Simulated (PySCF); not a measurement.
Ligand series Mo(CO)5L. All species are isolated molecules in the gas phase. One relaxed conformer stands for each flexible species; it need not be the lowest. Multiplicities are imposed; where one is given, others were not computed. Strings in code marks are SMILES. In the def2 sets, heavy atoms carry core potentials. All members: neutral, multiplicity 1. Level: TPSSh-D3(BJ)/def2-TZVP // BP86-D3(BJ)/def2-SVP (PySCF), beside PBE-D3(BJ)/def2-TZVP // BP86-D3(BJ)/def2-SVP (PySCF) at the same geometries.  Orbital energies are measured against the vacuum level.

```
species             LUMO, PBE (eV)  LUMO, TPSSh-D3(BJ) (eV)
------------------  --------------  -----------------------
[Mo(CO)5]                    -4.21                    -3.79
`[C-]#[S+]`                  -3.44                    -2.92
[Mo(CO)5(N2)]                -3.13                    -2.68
[Mo(CO)5(O(CH3)2)]           -3.03                    -2.61
[Mo(CO)5(C2H4)]              -2.67                 withheld
[Mo(CO)5(CNH)]               -2.52                    -2.09
`S`                          -0.57                    -0.02
```

Task: Fit y = a + b·x, y being the LUMO at the first level, to the 6 complete rows by least squares, with x = the PBE value in eV. Give a, b and the rms residual, and predict the withheld value.

Result: Means of the 6 rows: x̄ = -2.8167, ȳ = -2.3517 eV. Σ(x − x̄)² = 7.6091 and Σ(x − x̄)(y − ȳ) = 7.8324, so b = 1.029 and a = ȳ − b·x̄ = 0.547 eV. The rms residual is 0.039 eV. At x = -2.67 the line gives -2.20 eV. The run for [Mo(CO)5(C2H4)] gave -2.22 eV, so the line is off by 0.02 eV, within twice the rms residual.

Codes: PySCF.
